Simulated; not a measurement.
Input file for the program: R-wB97M-V/def2-TZVPPD on NH3 (SMILES N) with ghost functions, monomers drawn apart or pushed together. Files ending in .json are basis or fitting sets from the Basis Set Exchange.

Input:
```yaml
crystal:
  periodic: [false, false, false]
  atoms:
    - {symbol: N, position_ang: [-0.17450556, 0.03282820, 0.74719307]}
    - {symbol: H, position_ang: [-0.14679783, 0.95387266, 0.32494152]}
    - {symbol: H, position_ang: [0.65866395, -0.46350876, 0.45284551]}
    - {symbol: H, position_ang: [-0.97520889, -0.45671542, 0.36445364]}
basis:
  gaussian:
    orbitals: def2-TZVPPD.json
    ghost_atoms:
      - {symbol: C, position_ang: [0.64024922, -1.00171552, 6.45603265]}
      - {symbol: S, position_ang: [-0.49141221, 0.36782224, 6.04776951]}
      - {symbol: H, position_ang: [1.64378290, -0.80996403, 6.08011020]}
      - {symbol: H, position_ang: [0.68057478, -1.06505553, 7.54216577]}
      - {symbol: H, position_ang: [0.27165242, -1.94827097, 6.06453522]}
      - {symbol: H, position_ang: [-0.38768367, 0.25852377, 4.70351354]}
hamiltonian:
  xc: {name: wB97M-V}
scf: {lower_state_search: off}
```

The head of its log:

```
WARN dft: RAYON_NUM_THREADS=1 ignored (pool sized by the plan → 1); use --threads N
Functional definition: wB97M-V
these checks for a lower state are left out or cut short: stability, starts, cluster_reference, orbital_swaps, neighbouring_geometries, increment
integrals: 0.17 GiB planned
1035 factors; their error is unknown
integrals: 0.20 GiB planned
322 factors; integrals over basis functions are off by at most 3.7e-5 eV
mean field: 1.26 GiB planned
mean field evaluation 1: about -1535.2526 eV, gradient 4.5e1 eV
mean field evaluation 2: about -1535.5024 eV, gradient 4.2e1 eV
```

Task: What total energy does the run end on?

Result: -56.5532 hartree.
